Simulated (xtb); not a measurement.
xtb input:

```bash
xtb mol.xyz --gfn 1 --opt tight --chrg 0 --uhf 0
```
mol.xyz:
```
2

Li    -0.00000000    -0.00000000    -1.36098014
Li     0.00000000     0.00000000     1.36098014
```

Task: Predict the final energy.

Result: -0.70567 Eh (GFN1-xTB).
